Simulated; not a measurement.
Input file for the program: U-PBE/def2-TZVPPD on NaCl, a point of a bond scan (R = 9.452 Å). Files ending in .json are basis or fitting sets from the Basis Set Exchange.

Input:
```yaml
crystal:
  periodic: [false, false, false]
  atoms:
    - {symbol: Na, position_ang: [-0.00000000, -0.00000000, -1.43463971]}
    - {symbol: Cl, position_ang: [0.00000000, 0.00000000, 8.01710429]}
basis:
  gaussian:
    orbitals: def2-TZVPPD.json
hamiltonian:
  xc: {name: PBE}
magnetization: {spin_polarized: true, initial_magnetization: 0}
```

**Question.** Predict the final total energy.

**Answer.** -622.1611 hartree. Its determinant has ⟨S²⟩ = 0.52, a mixture of spin states.

**Question.** How many basis functions does it have, and what does it roughly cost on one machine?

**Answer.** 86 functions; very roughly 24 core-seconds.
